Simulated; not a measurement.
Gas-phase enthalpy of formation at 298 K, by the atomisation route, of O=BB=O (SMILES; B2O2, oxo(oxoboranyl)borane). Geometries: B3LYP-D3(BJ)/def2-TZVP minima from the program, one conformer each, not searched for the lowest. Correlated levels leave the core frozen unless marked. Open shells are spin-unrestricted. No spin-orbit coupling. No relativistic terms. Basis-set limits of correlation are two-point, X^-3; Hartree-Fock from the larger set. Thermal terms are rigid-rotor harmonic-oscillator values from B3LYP-D3(BJ) frequencies at 298.15 K and 1 atm. 1 Eh = 627.5095 kcal/mol.

```tsv
species	count	E, CCSD(T)/CBS(cc-pVTZ,cc-pVQZ) (Eh)	E, PBE/def2-TZVPD (Eh)	measured ΔHf at 0 K (kcal/mol)	H(298) - H(0) of the element (kcal/mol)
O=BB=O	1	-200.01510	-200.08623	-	-
B atom	2	-24.60218	-24.61015	136.20	0.29
O atom	2	-75.00383	-75.01069	58.99	1.04
```

Molecule: zero-point energy 8.79, H(298) - H(0) 3.13 kcal/mol. The route leaves out scalar relativity and anharmonic zero-point terms, the atoms' spin-orbit terms, and in the frozen-core level the core correlation. Atomic data: G2/97 table in ASE, which holds older values for B and Si.

Measured: -108.7 kcal/mol (CRC Handbook, as tabulated in the package chemicals). This is an older compilation, not checked against later work.

**Question.** Work out De, D0 and ΔHf at 0 and 298 K at both levels, and their errors against the measured value.

**Answer.** 
The atoms' values sum to 390.38 (0 K) and 2.66 (thermal), in kcal/mol.
- CCSD(T)/CBS(cc-pVTZ,cc-pVQZ): De = 503.94; D0 = 503.94 - 8.79 = 495.15; ΔHf(0 K) = 390.38 - 495.15 = -104.77; ΔHf(298 K) = -104.77 + 3.13 - 2.66 = -104.30; error +4.4.
- PBE/def2-TZVPD: De = 529.96; D0 = 529.96 - 8.79 = 521.17; ΔHf(0 K) = 390.38 - 521.17 = -130.79; ΔHf(298 K) = -130.79 + 3.13 - 2.66 = -130.32; error -21.6.
